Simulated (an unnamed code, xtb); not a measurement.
One start relaxed at several levels (xtb for GFN2-xTB, else the unnamed code in def2-TZVP; correlated levels with the program's default frozen cores; the unnamed code runs restricted): AlH3, start shape: T-shaped.

```xyz
4

Al     0.0194    -0.2707     0.2484
H      0.4742     0.6935     1.2632
H     -0.4354    -1.2348    -0.7664
H     -0.0583     0.8120    -0.7454
```
Charge 0, spin multiplicity 1.

Bonds are judged by distance (1.2 times the sum of covalent radii, 1.32 for bridging hydrogen, 1.5 where pieces are held stiffly; atoms across a flat four-ring of two O, N, S or halogen bridges, and doubly bridged s-block atoms, are not joined).

```json
[
 {"level": "GFN2-xTB", "first stationary point": "minimum", "lowering from it (kcal/mol)": "0.0", "final structure": "same bonds, trigonal planar", "point group": "D3h", "Al–H bonds (Å)": "1.553", "lowest mode (cm⁻¹)": "765", "rough cost (core-s, shared machine)": "-"},
 {"level": "HF", "first stationary point": "minimum", "lowering from it (kcal/mol)": "0.0", "final structure": "same bonds, trigonal planar", "point group": "D3h", "Al–H bonds (Å)": "1.578", "lowest mode (cm⁻¹)": "757", "rough cost (core-s, shared machine)": "3"},
 {"level": "MP2", "first stationary point": "minimum", "lowering from it (kcal/mol)": "0.0", "final structure": "same bonds, trigonal planar", "point group": "D3h", "Al–H bonds (Å)": "1.577", "lowest mode (cm⁻¹)": "734", "rough cost (core-s, shared machine)": "6"},
 {"level": "CCSD(T)", "first stationary point": "minimum", "lowering from it (kcal/mol)": "0.0", "final structure": "same bonds, trigonal planar", "point group": "D3h", "Al–H bonds (Å)": "…", "lowest mode (cm⁻¹)": "…", "rough cost (core-s, shared machine)": "20"}
]
```

Q: Estimate the withheld CCSD(T) entries.

A: 
- CCSD(T), Al–H bonds (Å): 1.581
- CCSD(T), lowest mode (cm⁻¹): 719
